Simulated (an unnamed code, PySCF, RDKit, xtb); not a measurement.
Noncovalent pair: H2O (SMILES O) (first 3 atoms) with CH4O (SMILES CO); geometry from B3LYP-D3(BJ)/def2-TZVP.
(charge 0, multiplicity 1):
```xyz
9

O     -0.1137     0.0485    -0.3098
H      0.6602    -0.1621    -0.8404
H      0.0978    -0.2565     0.5888
C      0.2217     0.7587     3.0488
O      0.3546    -0.5306     2.4459
H     -0.7659     1.1899     2.8655
H      0.9703     1.3973     2.5849
H      0.4095     0.7150     4.1250
H     -0.3114    -1.1200     2.8145
```

| level | interaction energy (meV) | minus MP2/CBS(aug-cc-pVTZ, aug-cc-pVQZ) + ΔCCSD(T)/aug-cc-pVTZ |
|---|---|---|
| MMFF94 | -235.7 | 15.0 |
| UFF | 1025.5 | 1276.3 |
| GFN2-xTB | -213.0 | 37.8 |
| HF/STO-3G (no counterpoise) | -221.2 | 29.6 |
| HF/6-31G* | -193.0 | 57.8 |
| HF/6-31G* (no counterpoise) | -247.7 | 3.1 |
| HF/aug-cc-pVTZ | -160.1 | 90.6 |
| SVWN5/def2-TZVPPD | -380.3 | -129.5 |
| PBE/def2-TZVPPD | -230.3 | 20.5 |
| PBE-D4/def2-TZVPPD | -258.7 | -8.0 |
| BLYP/def2-TZVPPD | -182.2 | 68.6 |
| BLYP-D4/def2-TZVPPD | -238.5 | 12.3 |
| BP86/6-31G* (no counterpoise) | -298.1 | -47.3 |
| revPBE/def2-TZVPPD | -149.3 | 101.5 |
| revPBE-D4/def2-TZVPPD | -221.3 | 29.5 |
| r2SCAN/def2-TZVPPD | -249.6 | 1.2 |
| r2SCAN-D3(BJ)/def2-TZVPPD | -260.4 | -9.7 |
| B97M-V/def2-TZVPPD | -239.6 | 11.2 |
| B3LYP/6-31G* | -233.5 | 17.3 |
| B3LYP/6-31G* (no counterpoise) | -319.6 | -68.8 |
| B3LYP/def2-TZVPPD | -208.4 | 42.4 |
| B3LYP-D3(BJ)/def2-TZVPPD | -255.3 | -4.5 |
| B3LYP-D4/def2-TZVPPD | -251.3 | -0.5 |
| PBE0-D4/def2-TZVPPD | -256.6 | -5.8 |
| BHLYP-D4/def2-TZVPPD | -263.5 | -12.7 |
| M06-2X/6-31G* (no counterpoise) | -340.4 | -89.6 |
| M06-2X/def2-TZVPPD | -248.4 | 2.4 |
| CAM-B3LYP-D3(BJ)/def2-TZVPPD | -271.6 | -20.8 |
| B2PLYP/def2-TZVPPD | -224.0 | 26.8 |
| B2PLYP-D3(BJ)/def2-TZVPPD | -245.7 | 5.0 |
| B2PLYP-D4/def2-TZVPPD | -244.6 | 6.2 |
| MP2/6-31G* | -222.1 | 28.7 |
| MP2/6-31G* (no counterpoise) | -328.7 | -77.9 |
| MP2/aug-cc-pVDZ | -221.1 | 29.7 |
| MP2/aug-cc-pVTZ | -238.4 | 12.3 |
| MP2/aug-cc-pVQZ | -246.8 | 4.0 |
| CCSD/aug-cc-pVDZ | -205.1 | 45.6 |
| CCSD(T)/aug-cc-pVDZ | -216.3 | 34.5 |
| CCSD(T)/aug-cc-pVTZ | -237.5 | 13.3 |
| MP2/CBS(aug-cc-pVTZ, aug-cc-pVQZ) + ΔCCSD(T)/aug-cc-pVTZ | -250.8 | 0.0 |

 The comparison column counts from a level with limits of its own.

The rows run from -380.3 (SVWN5/def2-TZVPPD) to 1025.5 meV (UFF). In aug-cc-pVTZ the value moves HF -160.1, MP2 -238.4, CCSD(T) -237.5, a shift of -77.3 from HF to CCSD(T). From aug-cc-pVDZ to aug-cc-pVQZ MP2 changes by -25.7. The dispersion term adds -28.4 in PBE-D4, -56.3 in BLYP-D4, -72.0 in revPBE-D4. The 9 functionals in def2-TZVPPD without D3 or D4 span 231.1, from SVWN5 to revPBE.

Interaction energies are E(AB) − E(A) − E(B) at the monomers' geometry in the complex; basis-set methods are counterpoise corrected. Rows marked so take none. RDKit's UFF carries no charges.

Cores are frozen in the correlated methods. CBS: X⁻³ extrapolation of the correlation energy, Hartree–Fock from the larger set. Rows in 6-31G*, STO-3G carry no dispersion term and start afresh at each structure (6-31G* with six Cartesian d functions). MP2/6-31G* freezes PySCF's default core.

Programs: unnamed code; PySCF for 6-31G* rows, M06-2X, STO-3G rows, the dispersion terms; RDKit for the force fields; xtb for the GFN methods.
